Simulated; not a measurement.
Input (BLYP/def2-TZVPD):

Input:
```yaml
crystal:
  periodic: [false, false, false]
  atoms:
    - {symbol: O, position_ang: [0.89541029, -0.76995511, -0.01968689]}
    - {symbol: C, position_ang: [-0.45895806, -0.20397243, 0.20135540]}
    - {symbol: O, position_ang: [-0.57728033, 1.03717373, -0.06337258]}
    - {symbol: H, position_ang: [1.37621960, 0.03121290, -0.27699242]}
    - {symbol: H, position_ang: [-1.16751096, -0.94512725, -0.26666413]}
basis:
  gaussian:
    orbitals: def2-TZVPD
hamiltonian:
  xc: {name: BLYP}
total_charge: -1
magnetization: {spin_polarized: true, initial_magnetization: 1}
output: {forces: true}
```

Output:

```
Functional definition: BLYP
integrals: 0.03 GiB planned
644 factors; their error is unknown
mean field: 0.43 GiB planned
mean field evaluation 1: about -5163.1597 eV, gradient 1.5e1 eV
mean field evaluation 2: about -5154.9754 eV, gradient 4.2e1 eV
mean field evaluation 4: about -5164.0504 eV, gradient 5.0e0 eV
mean field evaluation 8: about -5164.1521 eV, gradient 9.5e-2 eV
mean field evaluation 16: about -5164.1377 eV, gradient 6.4e-5 eV
mean field evaluation 32: about -5164.0081 eV, gradient 1.4e0 eV
mean field -5164.13769883 eV, -189.7785600538 hartree, gradient 6.4e-5 eV, S^2 0.752593; 5 other end points of the search recorded, 0 dependent functions left out
the calculation of the forces begins
reference -5164.13796464 eV, -189.7785698219 hartree; 13, 12 occupied and 122, 123 virtual orbitals, 644 factors
Total energy: -5164.13796464 eV, -189.7785698219 hartree
Atom 0 at     0.895410    -0.769955    -0.019687 Å, force    -0.318077    -0.604166     0.315029 eV/Å
Atom 1 at    -0.458958    -0.203972     0.201355 Å, force     0.139556    -0.094261    -0.483778 eV/Å
Atom 2 at    -0.577280     1.037174    -0.063373 Å, force    -0.228346     0.183116     0.162203 eV/Å
Atom 3 at     1.376220     0.031213    -0.276992 Å, force     0.480534     0.498985    -0.183771 eV/Å
Atom 4 at    -1.167511    -0.945127    -0.266664 Å, force    -0.073667     0.016326     0.190317 eV/Å
Dipole moment:     0.030871    -0.119434    -0.102450 e Å
```
